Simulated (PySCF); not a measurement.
# Substituent chemical shifts

Parent skeleton `[cH:1]1[cH:2][nH:3][cH:4][n:5]1`; one hydrogen on atom 3 is replaced by X. Hydrogens on one atom are averaged.

Single conformer, non-relativistic Hamiltonian, no solvent, averaged over atoms made equivalent by symmetry, fast rotation or ring inversion. GFN2-xTB structure; NMR shieldings at PBE0/pcSseg-1/GIAO; PySCF 2.14.

Referencing at the same level of theory: ¹³C (σ = 186.93 ppm) and ¹H (σ = 31.72 ppm) against TMS; ¹⁵N (σ = 267.73 ppm) against NH3.

Parent (X = H): C1 134.8, C2 118.1, N3 178.0, C4 136.3, N5 302.7, H(C1) 7.37, H(C2) 6.97, H(C4) 7.43 ppm. Effects are Δδ = δ(X) − δ(H), positive for deshielding.

Problem. Give Δδ (ppm) for X = C2H5, cPr, iPr.

Solution. 
```
   X          SMILES    C1    C2     N3    C4    N5  H(C1)  H(C2)  H(C4)
C2H5       CCn1ccnc1  +1.5  +3.5  +24.0  +2.5  +5.3  -0.10  -0.16  -0.17
 cPr  c1cn(C2CC2)cn1  +0.6  +5.7  +24.1  +4.6  +5.2  -0.19  -0.04  -0.02
 iPr    CC(C)n1ccnc1  +2.5  -0.6  +34.9  +2.1  +0.3  -0.04  -0.05  -0.21
```

Problem. Which position responds most, and to which substituents?

Solution. N3: from +24.0 ppm with C2H5 to +34.9 ppm with iPr.

Experimental scales use liquid or dissolved standards, which lie at an offset from isolated NH3 (liquid NH3: subtract about 20 ppm). Unscaled 15N shifts of sp2 nitrogen come out 20 to 40 ppm too high even then.

Run times: 4 timed runs behind this (PBE0/pcSseg-1 NMR shielding; inputs of 9 to 18 atoms) took 4.8 to 42 s of wall time each, on one thread of Arm Neoverse V1 (where recorded). Some hosts were shared, so the times are rough.
